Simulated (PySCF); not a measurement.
1-chloro-1-cyclopentene, C5H7Cl.
Structure used (GFN2-xTB), in Å, numbered top down from 1:
```
atom  x, y, z in Å
Cl1    2.3804    1.7611   -0.4843
C2     0.9554    0.8437   -0.2041
C3    -0.2351    1.3186    0.1246
C4    -1.2377    0.2105    0.2490
C5    -0.3811   -1.0701    0.2189
C6     0.9776   -0.6481   -0.3641
H7    -0.4968    2.3512    0.2662
H8    -1.9351    0.2466   -0.5924
H9    -1.8233    0.2936    1.1651
H10   -0.8496   -1.8575   -0.3674
H11   -0.2441   -1.4417    1.2341
H12    1.0662   -0.9052   -1.4227
H13    1.8187   -1.1021    0.1595
```

Computed with TDDFT B3LYP/def2-SVPD, vertical, gas phase, core orbitals frozen in the response (PySCF 2.14.0, density-fitted response routines).

Transition dipole moments from the ground state, in atomic units and in the frame of the coordinates above (overall signs are arbitrary), for the states with f of 0.002 or more among the lowest 8:

```tsv
state	E (eV)	μx	μy	μz
S1	6.093	-0.087	-0.065	-0.069
S2	6.417	1.154	-0.132	-0.297
S3	6.441	-0.350	0.063	0.220
S7	7.413	-0.465	-0.201	-0.131
S8	7.713	0.037	0.106	-0.088
```

Question: What oscillator strength does each state have?

Answer: f = (2/3) ΔE |μ|² with ΔE in hartree (27.2114 eV).

```
state  |μ|² (au)  |μ| (D)      f
   S1      0.017     0.33  0.002
   S2      1.438     3.05  0.226
   S3      0.175     1.06  0.028
   S7      0.274     1.33  0.050
   S8      0.021     0.36  0.004
```

Question: Which bond between heavy atoms lies closest to the direction of the S2 transition dipole?

Answer: C2–C3, at 15° from it; next C5–C6 at 24°.

Question: What angle do the transition dipoles of S2 and S3 make?

Answer: |cos θ| = |μa·μb| / (|μa| |μb|) = 0.95, so θ ≈ 18° (taken between 0 and 90°, since the signs are arbitrary).

Question: What peak molar absorption coefficient would the strongest computed level give as a lone Gaussian band 0.4 eV wide at half height?

Answer: ε(max) = 2.175×10⁸ f / FWHM, with the width in cm⁻¹. S2: 2.175×10⁸ × 0.2260 / 3226 ≈ 15000 L mol⁻¹ cm⁻¹.

The run took 37 s of wall time on Arm Neoverse N1, one thread, no GPU (shared host).

One conformer stands for the species.
